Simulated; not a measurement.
Input for the program: R-wB97M-V/def2-TZVPPD on CH3NO (SMILES NC=O) with ghost functions, monomers drawn apart or pushed together. Files ending in .json are basis or fitting sets from the Basis Set Exchange.

Input:
```yaml
crystal:
  periodic: [false, false, false]
  atoms:
    - {symbol: N, position_ang: [0.99389930, 0.71624411, 3.69530202]}
    - {symbol: C, position_ang: [-0.08075198, 0.00328753, 4.11156365]}
    - {symbol: O, position_ang: [-0.87216723, -0.54942073, 3.38127033]}
    - {symbol: H, position_ang: [1.17391456, 0.81248802, 2.70899825]}
    - {symbol: H, position_ang: [1.61486287, 1.15309939, 4.35288011]}
    - {symbol: H, position_ang: [-0.16692508, -0.02557215, 5.21311231]}
basis:
  gaussian:
    orbitals: def2-TZVPPD.json
    ghost_atoms:
      - {symbol: H, position_ang: [-0.31464169, -0.21504588, 0.47386967]}
      - {symbol: H, position_ang: [0.00558872, -0.00639791, -0.16753557]}
hamiltonian:
  xc: {name: wB97M-V}
scf: {lower_state_search: off}
```

The log:

```
WARN dft: RAYON_NUM_THREADS=1 ignored (pool sized by the plan → 1); use --threads N
Functional definition: wB97M-V
these checks for a lower state are left out or cut short: stability, starts, cluster_reference, orbital_swaps, neighbouring_geometries, increment
integrals: 0.10 GiB planned
818 factors; their error is unknown
integrals: 0.13 GiB planned
268 factors; integrals over basis functions are off by at most 3.3e-5 eV
mean field: 1.01 GiB planned
mean field evaluation 1: about -4618.7108 eV, gradient 5.3e1 eV
mean field evaluation 2: about -4617.7820 eV, gradient 6.0e1 eV
mean field evaluation 4: about -4623.4884 eV, gradient 2.6e0 eV
mean field evaluation 8: about -4623.5054 eV, gradient 4.8e-2 eV
mean field evaluation 16: about -4623.5073 eV, gradient 1.5e-5 eV
mean field -4623.50727996 eV, -169.9107586129 hartree, gradient 4.5e-6 eV, S^2 0.000000; 0 other end points of the search recorded, 0 dependent functions left out
reference -4623.50733471 eV, -169.9107606248 hartree; 12, 12 occupied and 187, 187 virtual orbitals, 818 factors
Total energy: -4623.50733471 eV, -169.9107606248 hartree
Checks for a lower state left out: stability, starts, cluster_reference, orbital_swaps, neighbouring_geometries, increment
```

Self-consistency was reached.

Cost: roughly 5 core-seconds.
